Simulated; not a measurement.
**H4NOSi: harmonic frequencies at the relaxed geometry, by script**

The task is harmonic frequencies at the relaxed geometry, for H4NOSi. SMILES: N[SiH]O.

All numbers are computed with an electronic-structure code through its Python package. Level of theory: CAM-B3LYP/cc-pVDZ.

## (1) The structure

Bond lengths: N1–Si2 1.651 Å, Si2–O3 1.630 Å, N1–H4 1.076 Å, N1–H5 1.066 Å, Si2–H6 1.459 Å, O3–H7 0.946 Å. Angles: N1–Si2–O3 98.1°, N1–Si2–H6 105.9°, O3–Si2–H6 109.1°, Si2–N1–H4 108.9°, Si2–N1–H5 110.5°, H4–N1–H5 103.7°, Si2–O3–H7 117.7°.

The script holds or builds the structure itself.

## (2) Script

Contents of run_freq.py:

```python
"""Vibrations and zero-point energy of H4NOSi."""

import itertools

import dft as az
from ase import Atoms
from ase.data import atomic_numbers, covalent_radii
from ase.thermochemistry import IdealGasThermo
import numpy as np

BASIS_SET = "cc-pVDZ"
FUNCTIONAL = "cam_b3lyp"

geometry = (
    az.Crystal.molecule()
    .atom("N", (-0.6388, 0.3456, -0.6055))
    .atom("Si", (0.2197, 0.2214, 0.7987))
    .atom("O", (1.5074, -0.5866, 0.2115))
    .atom("H", (-0.2082, 1.1253, -1.2091))
    .atom("H", (-1.6267, 0.6945, -0.4085))
    .atom("H", (-0.5499, -0.6694, 1.6608))
    .atom("H", (1.3578, -1.1988, -0.4936))
)

calc = (
    geometry.calculation()
    .basis(gaussian=BASIS_SET)
    .functional(FUNCTIONAL)
    .spin("collinear", total=1)
)
symbols = [site.symbol for site in geometry.cartesian_sites]
start = np.array([site.position_ang for site in geometry.cartesian_sites], dtype=float)
report = calc.relax(force_tolerance=0.003).run(threads=1).report
end = np.array(report["positions_ang"])

# pairs closer than 1.2 times the sum of covalent radii, before or after
radius = [covalent_radii[atomic_numbers[s]] for s in symbols]
span = lambda where, i, j: np.linalg.norm(where[i] - where[j])
bonded = [(i, j) for i, j in itertools.combinations(range(len(symbols)), 2) if min(span(start, i, j), span(end, i, j)) < 1.2 * (radius[i] + radius[j])]
print("pair        before    after (A)")
for i, j in bonded:
    print(f"{symbols[i]}{i}-{symbols[j]}{j}".ljust(10), f"{span(start, i, j):8.4f} {span(end, i, j):8.4f}")

# frequencies need a stationary point, so they are taken at the relaxed geometry
minimum = az.Crystal.molecule()
for symbol, place in zip(symbols, end):
    minimum = minimum.atom(symbol, place.tolist())
vibrating = (
    minimum.calculation()
    .basis(gaussian=BASIS_SET)
    .functional(FUNCTIONAL)
    .spin("collinear", total=1)
    .phonons(temperatures=(298.15, 498.15, 100))
)
vib = vibrating.run(threads=1).report["vibrations"]
sums = vib["harmonic_sums"]
modes = [m["omega_inv_cm"] for m in sums["modes_at_gamma"] if m["rigid_motion"] == "no"]
print("frequencies (1/cm):", " ".join(f"{w:.0f}" for w in modes))
print("imaginary modes:", sum(w < 0 for w in modes), " zero-point energy:", round(sums["zero_point_energy_ev"], 4), "eV")
# rigid rotor and ideal gas, symmetry number taken as one
gas = IdealGasThermo(vib_energies=[w / 8065.544 for w in modes if w > 0], geometry="linear" if len(modes) == 3 * len(symbols) - 5 else "nonlinear",
                     atoms=Atoms(symbols, positions=end), symmetrynumber=1, spin=0.5)
print(f"H(298 K) - E = {gas.get_enthalpy(298.15, verbose=False):.4f} eV")
print(f"S(298 K, 1 bar) = {96485.33 * gas.get_entropy(298.15, 1e5, verbose=False):.1f} J/(mol K) with symmetry number 1")

# all hydrogen replaced by deuterium
heavier = vibrating.phonons(masses={"H": 2.014102}).run(threads=1).report["vibrations"]["harmonic_sums"]
print("deuterated (1/cm):", " ".join(f"{m['omega_inv_cm']:.0f}" for m in heavier["modes_at_gamma"] if m["rigid_motion"] == "no"))
print("zero-point energy falls by", round(sums["zero_point_energy_ev"] - heavier["zero_point_energy_ev"], 4), "eV")
```

## (3) What the engine is handed

The engine receives this input (first run):

```yaml
crystal:
  periodic: [false, false, false]
  atoms:
    - { symbol: "N", position_ang: [-0.6388, 0.3456, -0.6055] }
    - { symbol: Si, position_ang: [0.2197, 0.2214, 0.7987] }
    - { symbol: O, position_ang: [1.5074, -0.5866, 0.2115] }
    - { symbol: H, position_ang: [-0.2082, 1.1253, -1.2091] }
    - { symbol: H, position_ang: [-1.6267, 0.6945, -0.4085] }
    - { symbol: H, position_ang: [-0.5499, -0.6694, 1.6608] }
    - { symbol: H, position_ang: [1.3578, -1.1988, -0.4936] }
basis:
  gaussian:
    orbitals: cc-pVDZ
hamiltonian:
  xc: cam_b3lyp
magnetization:
  spin_polarized: true
  initial_magnetization: 1.0
relax:
  f_tol: 0.003
```

## (4) The run

Command:

```bash
$ python run_freq.py
```

Standard output:

```text
pair        before    after (A)
N0-Si1       1.6505   1.7478
N0-H3        1.0760   1.0174
N0-H4        1.0661   1.0178
Si1-O2       1.6297   1.6861
Si1-H5       1.4591   1.5099
O2-H6        0.9457   0.9683
frequencies (1/cm): 172 228 349 488 662 729 780 844 881 923 1558 2107 3555 3645 3813
imaginary modes: 0  zero-point energy: 1.2854 eV
H(298 K) - E = 1.4484 eV
S(298 K, 1 bar) = 295.0 J/(mol K) with symmetry number 1
deuterated (1/cm): 129 183 279 378 482 540 652 684 765 865 1167 1516 2572 2686 2776
zero-point energy falls by 0.3137 eV
```

It took 3.8 min on 1 thread of Arm Neoverse V1, shared host; peak memory 0.3 GiB.

## (5) What changed from run to run

The engine's inputs for the other runs:

Run 2, against run 1:

```diff
@@ -4,7 +4,7 @@
-    - { symbol: "N", position_ang: [-0.6388, 0.3456, -0.6055] }
-    - { symbol: Si, position_ang: [0.2197, 0.2214, 0.7987] }
-    - { symbol: O, position_ang: [1.5074, -0.5866, 0.2115] }
-    - { symbol: H, position_ang: [-0.2082, 1.1253, -1.2091] }
-    - { symbol: H, position_ang: [-1.6267, 0.6945, -0.4085] }
-    - { symbol: H, position_ang: [-0.5499, -0.6694, 1.6608] }
-    - { symbol: H, position_ang: [1.3578, -1.1988, -0.4936] }
+    - { symbol: "N", position_ang: [-0.7039320728384352, 0.5145676730026837, -0.5978029931989033] }
+    - { symbol: Si, position_ang: [0.2857055786134111, 0.1626319200977725, 0.7991941556964792] }
+    - { symbol: O, position_ang: [1.6450022791156043, -0.6903532857102362, 0.28184254644000006] }
+    - { symbol: H, position_ang: [-0.3484970390923674, 1.1593408837993073, -1.2999581731288055] }
+    - { symbol: H, position_ang: [-1.6902370513710852, 0.7037585311724062, -0.43237223032736827] }
+    - { symbol: H, position_ang: [-0.608917612186234, -0.6637259438338662, 1.6916755421728902] }
+    - { symbol: H, position_ang: [1.482175917759106, -1.2542197785280678, -0.4882788476542928] }
@@ -19,2 +19,5 @@
-relax:
-  f_tol: 0.003
+phonons:
+  temperatures:
+    t_min: 298.15
+    t_max: 498.15
+    t_step: 100.0
```

Run 3, against run 1:

```diff
@@ -4,7 +4,7 @@
-    - { symbol: "N", position_ang: [-0.6388, 0.3456, -0.6055] }
-    - { symbol: Si, position_ang: [0.2197, 0.2214, 0.7987] }
-    - { symbol: O, position_ang: [1.5074, -0.5866, 0.2115] }
-    - { symbol: H, position_ang: [-0.2082, 1.1253, -1.2091] }
-    - { symbol: H, position_ang: [-1.6267, 0.6945, -0.4085] }
-    - { symbol: H, position_ang: [-0.5499, -0.6694, 1.6608] }
-    - { symbol: H, position_ang: [1.3578, -1.1988, -0.4936] }
+    - { symbol: "N", position_ang: [-0.7039320728384352, 0.5145676730026837, -0.5978029931989033] }
+    - { symbol: Si, position_ang: [0.2857055786134111, 0.1626319200977725, 0.7991941556964792] }
+    - { symbol: O, position_ang: [1.6450022791156043, -0.6903532857102362, 0.28184254644000006] }
+    - { symbol: H, position_ang: [-0.3484970390923674, 1.1593408837993073, -1.2999581731288055] }
+    - { symbol: H, position_ang: [-1.6902370513710852, 0.7037585311724062, -0.43237223032736827] }
+    - { symbol: H, position_ang: [-0.608917612186234, -0.6637259438338662, 1.6916755421728902] }
+    - { symbol: H, position_ang: [1.482175917759106, -1.2542197785280678, -0.4882788476542928] }
@@ -19,2 +19,7 @@
-relax:
-  f_tol: 0.003
+phonons:
+  temperatures:
+    t_min: 298.15
+    t_max: 498.15
+    t_step: 100.0
+  masses:
+    - { species: H, mass: 2.014102 }
```

## (6) The runs side by side

One row for each of the 3 runs:

```csv
run,kind of run,energy from run 1 (eV),<S²>,SCF cycles in all,CPU time (s)
1,relaxation,0.0000,0.75,105,45
2,phonons,0.0000,0.75,269,91
3,phonons,0.0000,0.75,269,91
```

## (7) How the relaxation of run 1 went

The steps of the relaxation:

```
step  energy from step 1 (eV)  largest force component (eV/Å)
   1                   0.0000                          3.3085
   2                  -0.4870                          1.3972
   3                  -0.5805                          0.1774
   4                  -0.5868                          0.1458
   5                  -0.5857                          0.2765
   6                  -0.5916                          0.1068
   7                  -0.5912                          0.1175
   8                  -0.5920                          0.0327
   9                  -0.5920                          0.0254
  10                  -0.5921                          0.0187
  11                  -0.5921                          0.0053
  12                  -0.5921                          0.0036
  13                  -0.5921                          0.0025
```

Step 1 is the start. Steps 5, 7 were tried and not accepted.

Before: Bond lengths: N1–Si2 1.651 Å, Si2–O3 1.630 Å, N1–H4 1.076 Å, N1–H5 1.066 Å, Si2–H6 1.459 Å, O3–H7 0.946 Å. Angles: N1–Si2–O3 98.1°, N1–Si2–H6 105.9°, O3–Si2–H6 109.1°, Si2–N1–H4 108.9°, Si2–N1–H5 110.5°, H4–N1–H5 103.7°, Si2–O3–H7 117.7°.

After: Bond lengths: N1–Si2 1.748 Å, Si2–O3 1.686 Å, N1–H4 1.017 Å, N1–H5 1.018 Å, Si2–H6 1.510 Å, O3–H7 0.968 Å. Angles: N1–Si2–O3 108.2°, N1–Si2–H6 104.3°, O3–Si2–H6 112.5°, Si2–N1–H4 118.8°, Si2–N1–H5 117.1°, H4–N1–H5 109.4°, Si2–O3–H7 113.8°.

## (8) Vibrations

Frequencies (cm⁻¹; negative: imaginary): 172, 228, 349, 488, 662, 729, 780, 844, 881, 923, 1558, 2107, 3555, 3645, 3813.

## (9) Results

| quantity | value |
| --- | --- |
| runs compared | 3 |
| highest frequency | 3813 cm⁻¹ |
| imaginary modes | 0 |
| zero-point energy | 1.285 eV |

Run 1: After 10 moves the largest shift is 0.186 Å, of atom 3 (O). All frequencies are real, so the geometry is a minimum. The values are harmonic; measured fundamentals also hold anharmonic shifts, mostly downward for stretches. Notes:
- The frequencies are harmonic and unscaled, in a modest basis.
- The run takes the species as open-shell (spin multiplicity 2), which needn't be its ground state.
- The result belongs to the one conformer reached from this start, and soft torsions count as harmonic oscillators.
- The entropy takes a symmetry number of 1; a symmetric molecule's is lower by R ln(sigma).
